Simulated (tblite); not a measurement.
# [C2H5S2]− (SMILES [S-]CCS) at GFN1-xTB

Aim: the energy difference between two shapes of [C2H5S2]− at GFN1-xTB, from 2 runs. 

The calculation is run with tblite 0.8.0.

6 further runs of the same task are left out: 6 set aside as unsound or not needed.

**1. The system as given**

The species is [C2H5S2]− (9 atoms), meant as a singlet with charge -1. SMILES: `[S-]CCS`. Geometry: optimised at GFN1-xTB. This is one conformer, not always the lowest.

Bond lengths: S1–C2 1.819 Å, C2–C3 1.519 Å, C3–S4 1.856 Å, C2–H5 1.103 Å, C2–H6 1.101 Å, C3–H7 1.093 Å, C3–H8 1.091 Å, S4–H9 1.333 Å. Some angles: S1–C2–C3 105.5°, C2–C3–S4 115.3°, S1–C2–H5 112.0°, S1–C2–H6 112.5°, C3–C2–H5 109.6°, C3–C2–H6 109.7°, C2–C3–H7 109.3°, C2–C3–H8 109.6°, S4–C3–H7 109.1°, S4–C3–H8 105.5°.

**2. Vibrational wavenumbers at GFN1-xTB**

Input file molecule.xyz:

```xyz
9

S     -1.507442     0.917527     1.644582
C     -0.322982     0.813045     0.268427
C      0.129416    -0.636731     0.231818
S      1.362169    -1.049042    -1.092438
H     -0.785055     1.080658    -0.696232
H      0.548863     1.470711     0.410938
H     -0.743384    -1.285374     0.122567
H      0.617506    -0.891128     1.173615
H      0.700888    -0.419656    -2.063268
```

Input file job.py:

```python
import json
import numpy as np
from tblite.interface import Calculator
from tblite.interface import symbols_to_numbers
from ase.data import atomic_masses

symbols = list(map(str, np.loadtxt("molecule.xyz", skiprows=2, usecols=0, dtype=str, ndmin=1)))
numbers = np.array(symbols_to_numbers(symbols))
positions = np.loadtxt("molecule.xyz", skiprows=2, usecols=(1, 2, 3), ndmin=2) / 0.52917721

xtb = Calculator("GFN1-xTB", numbers, positions, charge=-1, uhf=0)
xtb.set("verbosity", 0)
xtb.set("accuracy", 0.01)
wfn = xtb.singlepoint()
h = 0.005  # bohr
n = positions.size
H, D = np.zeros((n, n)), np.zeros((n, 3))
for a in range(n):
    g, d = [], []
    for sign in (1, -1):
        x = positions.ravel().copy()
        x[a] += sign * h
        xtb.update(x.reshape(-1, 3))
        y = xtb.singlepoint()
        g.append(y.get('gradient').ravel())
        d.append(y.get('dipole'))
    H[a], D[a] = (g[0] - g[1]) / (2 * h), (d[0] - d[1]) / (2 * h)
mass = np.repeat(atomic_masses[numbers], 3)
H = (H + H.T) / 2 / np.sqrt(np.outer(mass, mass))
# project out translations and rotations
com = positions - atomic_masses[numbers] @ positions / atomic_masses[numbers].sum()
T = [np.tile(v, len(numbers)) for v in np.eye(3)] + [np.cross(com, v).ravel() for v in np.eye(3)]
U, sv, _ = np.linalg.svd((np.array(T) * np.sqrt(mass)).T)
Q = U[:, (sv > 1e-3 * sv.max()).sum():]
w, V = np.linalg.eigh(Q.T @ H @ Q)
freq = np.sign(w) * np.sqrt(np.abs(w)) * 5140.487
inten = (((Q @ V).T / np.sqrt(mass)) @ D) ** 2
inten = inten.sum(axis=1) * 974.88
print(f"E = {wfn.get('energy'):.8f} Eh, max gradient {np.abs(wfn.get('gradient')).max():.2e} Eh/bohr")
print("mode   frequency/cm^-1   IR/(km/mol)")
for i, (v, s) in enumerate(zip(freq, inten), 1):
    print(f"{i:4d} {v:14.2f} {s:14.3f}")
zpe = freq[freq > 0].sum() / 2 / 219474.63
print(f"imaginary modes: {(freq < -10).sum()}, zero-point energy {zpe:.6f} Eh = {zpe * 27.211386:.4f} eV")
out = {k: np.asarray(wfn.get(k)).tolist() for k in ("energy", "gradient", "charges", "dipole", "orbital-energies", "orbital-occupations")}
out.update(symbols=symbols, positions=(positions * 0.529177210903).tolist(), frequencies=freq.tolist(), intensities=inten.tolist(), zpe=zpe)
json.dump(out, open("results.json", "w"))
```

Command:

```bash
$ python job.py
```

The log of the run:

```text
E = -14.48304281 Eh, max gradient 2.85e-05 Eh/bohr
mode   frequency/cm^-1   IR/(km/mol)
   1         107.27          3.286
   2         165.31         17.135
   3         201.53         26.116
   4         286.84          6.172
   5         655.81        106.612
   6         732.99          6.304
   7         772.32         13.260
   8         836.35          1.463
   9         957.32          0.833
  10        1041.16          2.967
  11        1112.30          3.536
  12        1196.74         10.199
  13        1250.46          4.485
  14        1262.27          5.103
  15        1466.90          0.993
  16        1496.54          1.779
  17        2577.55        315.031
  18        2898.75         90.989
  19        2916.98         87.760
  20        3011.06         46.968
  21        3045.50         46.912
imaginary modes: 0, zero-point energy 0.063770 Eh = 1.7353 eV
```

Wall time 1.3 s (1 thread of Intel Xeon at 2.50GHz (Skylake/Cascade Lake), shared host).

**3. The distorted shape: energy and forces at GFN1-xTB**

Input file run.py:

```python
"""GFN1-xTB energy and gradient with ASE"""
import json
import numpy as np
from ase import Atoms
from ase.units import Bohr
from tblite.ase import TBLite
from ase.units import Debye

mol = Atoms(["S", "C", "C", "S", "H", "H", "H", "H", "H"], positions=Bohr * np.array([
    [-3.006991, 2.147090, 2.991716],
    [-0.701846, 1.936272, 0.506481],
    [0.252430, -1.191378, 0.472167],
    [2.548333, -1.973535, -2.083404],
    [-1.555284, 2.459839, -1.314516],
    [0.898657, 3.199157, 0.878020],
    [-1.362020, -2.446326, 0.215958],
    [1.222029, -1.687733, 2.217915],
    [1.206817, -0.811694, -3.866417],
]))
start = mol.get_positions()

mol.calc = TBLite(method="GFN1-xTB", charge=-1, accuracy=0.1, spin_polarization=1.0)
print(f"E: {mol.get_potential_energy():.6f} eV")
print(f"Dipole: {np.linalg.norm(mol.get_dipole_moment()) / Debye:.4f} D")
for a, q in zip(mol, mol.get_charges()):
    print(f"{a.symbol}{a.index + 1} {q:+.4f}")
print("Forces (eV/angstrom):")
for a, F in zip(mol, mol.get_forces()):
    print(f"{a.symbol:<2} {F[0]:11.6f} {F[1]:11.6f} {F[2]:11.6f}")
json.dump(dict(energy=mol.get_potential_energy(), forces=mol.get_forces().tolist(), dipole=mol.get_dipole_moment().tolist(), charges=mol.get_charges().tolist(),
               symbols=mol.get_chemical_symbols(), start=start.tolist(), final=mol.positions.tolist()), open("results.json", "w"))
```

Command:

```bash
$ python run.py
```

The log of the run:

```text
------------------------------------------------------------
  cycle        total energy    energy error   density error
------------------------------------------------------------
      1     -14.36010429711  -1.4447816E+01   3.5708535E-01
      2     -14.46276144302  -1.0265715E-01   2.0036304E-01
      3     -14.46612323494  -3.3617919E-03   7.6643206E-02
      4     -14.46627390964  -1.5067471E-04   1.0770221E-02
      5     -14.46634998802  -7.6078376E-05   2.0397321E-03
      6     -14.46635430785  -4.3198275E-06   2.0493040E-04
      7     -14.46635450200  -1.9415025E-07   6.4959083E-05
      8     -14.46635450587  -3.8704329E-09   2.6464899E-05
      9     -14.46635450832  -2.4562112E-09   3.2076310E-06
     10     -14.46635450833  -2.6378899E-12   5.8985682E-07
------------------------------------------------------------

 total:                                   0.024 sec
E: -393.649557 eV
Dipole: 7.6586 D
S1 -0.7093
C2 +0.0406
C3 -0.0082
S4 -0.2876
H5 -0.0486
H6 -0.0459
H7 -0.0161
H8 -0.0104
H9 +0.0854
Forces (eV/angstrom):
S    -0.039899   -0.072700    0.080967
C     0.127043   -2.291484    0.518007
C    -0.040279    2.310468   -0.828346
S    -0.265996    0.192104    0.303166
H     0.289811   -0.392308   -0.115166
H     0.262357   -0.387330   -0.158084
H    -0.200502    0.353857    0.179649
H    -0.168400    0.294035    0.089459
H     0.035864   -0.006642   -0.069653
```

It took 0.45 s on 1 thread of Intel Xeon at 2.50GHz (Skylake/Cascade Lake), shared host.

**4. What came out**

Level: GFN1-xTB.

| quantity | value |
| --- | --- |
| first shape: total energy | -14.48304 Eh |
| first shape: HOMO energy | -2.72 eV |
| first shape: LUMO energy | 0.02 eV |
| first shape: HOMO–LUMO gap | 2.74 eV |
| first shape: largest force on an atom | 0.002 eV/Å |
| first shape: lowest harmonic wavenumber | 107 cm⁻¹ |
| first shape: highest harmonic wavenumber | 3046 cm⁻¹ |
| first shape: zero-point energy | 167.4 kJ/mol |
| distorted shape: total energy | -14.46635 Eh |
| distorted shape: largest force on an atom | 2.455 eV/Å |
| energy change with the atoms displaced | 0.454 eV |

With the atoms displaced the energy rises by 0.45 eV (10.5 kcal/mol). All 21 modes (first shape) are real, so the shape is a minimum at this level. Mulliken charges (first shape) run from -0.72 on S1 to +0.08 on H9. Mulliken charges (distorted shape) run from -0.71 on S1 to +0.09 on H9.
